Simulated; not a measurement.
Species: C2H4O2, charge 0, singlet. C2H4O2 (SMILES CC(=O)O).
B3LYP-D3(BJ)/def2-TZVP minimum from the program:
```xyz
8

C     -0.0002     0.1555     0.0020
O      0.1796     1.3444     0.0215
O     -1.2408    -0.3915    -0.0081
H     -1.8728     0.3444     0.0037
C      1.0672    -0.8999    -0.0128
H      2.0452    -0.4283    -0.0186
H      0.9651    -1.5397     0.8649
H      0.9497    -1.5333    -0.8929
```
Charge 0, spin multiplicity 1.

Total energies in cc-pVDZ, 24 correlated electrons, 4 frozen orbitals. UHF or UKS for unpaired electrons; spin-orbit terms are left out. Cores are frozen in correlated methods. No relativity.

```json
[
 {"method": "HF", "program": "unnamed code", "energy (Eh)": "-227.83270", "minus CCSDT(Q) (mEh)": "686.49"},
 {"method": "MP2", "program": "unnamed code", "energy (Eh)": "-228.47128", "minus CCSDT(Q) (mEh)": "47.91"},
 {"method": "CCSD", "program": "unnamed code", "energy (Eh)": "-228.49698", "minus CCSDT(Q) (mEh)": "22.21"},
 {"method": "CCSD(T)", "program": "unnamed code", "energy (Eh)": "-228.51669", "minus CCSDT(Q) (mEh)": "2.50"},
 {"method": "CCSDT(Q)", "program": "unnamed code", "energy (Eh)": "-228.51919", "minus CCSDT(Q) (mEh)": "0.00"}
]
```

Rough core times of the program's runs on a shared machine: CCSD(T) under 20 s, CCSDT(Q) 30 min.
